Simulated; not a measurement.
Compare A (`ClC(Cl)C(Cl)Cl`) with its isomer B (`ClCC(Cl)(Cl)Cl`).

Calculated with an electronic-structure code (gas phase, PBE0-D4/def2-TZVP geometries, no zero-point term in ΔE). CCSD(T)/CBS is the MP2 limit (def2-TZVPP, def2-QZVPP) plus CCSD(T) − MP2 in def2-TZVPP, frozen cores. DFT in def2-TZVPP. B3LYP here is the variant with VWN-RPA as its local correlation; programs differ in this. One conformer a species, not always the lowest.

A:

Z-matrix (Å, degrees):
```
C
Cl 1 1.766
C 1 1.526 2 110.2
Cl 1 1.766 2 109.8 3 121.7
H 1 1.088 2 108.0 3 -120.8
Cl 3 1.766 1 110.2 2 -58.6
Cl 3 1.766 1 110.2 2 180.0
H 3 1.088 1 110.5 2 60.7
```

B:

Z-matrix (Å, degrees):
```
C
C 1 1.522
Cl 1 1.762 2 113.3
H 1 1.089 2 108.4 3 120.3
H 1 1.089 2 108.4 3 -120.3
Cl 2 1.778 1 106.1 3 -180.0
Cl 2 1.764 1 111.1 3 -61.3
Cl 2 1.764 1 111.1 3 61.3
```

(1) Which is lower in electronic energy at CCSD(T)/CBS, and by how much? (Estimate.)

(2) Give E(B) − E(A) in kJ/mol with B3LYP, ωB97M-V, CCSD(T)/def2-SVP, LDA (SPW92), r2SCAN-D4, HF/def2-TZVPP, B2PLYP. (An estimate is asked.)

(3) Does the order hold for the free energy at 298.15 K (harmonic terms from PBE0-D4)? (Best estimate.)

Largest T1 diagnostic: 0.010.

Results:

(1) Computed: A, by 4.6 kJ/mol.

(2) The program gave: B3LYP 6.7, ωB97M-V 4.5, CCSD(T)/def2-SVP 1.8, LDA (SPW92) 2.4, r2SCAN-D4 3.3, HF/def2-TZVPP 11.0, B2PLYP 5.5. None reverses the order clearly.

(3) The calculation gave: Yes: G(B) − G(A) = +2.8 kJ/mol, for one conformer each. Modes under 60 cm⁻¹, often nearly free rotors, make the harmonic entropy too high.

In def2-TZVPP, CCSD(T) changes the Hartree–Fock value by −5.9 kJ/mol (the triples alone add −1.2 kJ/mol) and MP2 changes it by −8.2 kJ/mol. Leaving LDA and LC-ωPBE aside and taking each functional with its dispersion term where it has one, the values, not all of them listed here, spread over 4.0 kJ/mol, from revPBE-D4 to BHLYP-D4.

Wall-clock times of runs on species here (8 atoms): revPBE-D4/def2-TZVPP single point (2 runs), 2.7 s each; LC-wPBE/def2-TZVPP single point (2 runs), 3.4 to 3.5 s each; BHLYP-D4/def2-TZVPP single point (2 runs), 5.5 s each; B97M-V/def2-TZVPP single point (2 runs), 13 s each; PBE0-D4/def2-TZVP relaxation (2 runs), 32 to 43 s each; CCSD(T)/def2-TZVPP single point (2 runs), 80 s to 4 min each. They ran on 4 threads of Arm Neoverse V1. The hosts were shared with other jobs. The program was a development build.
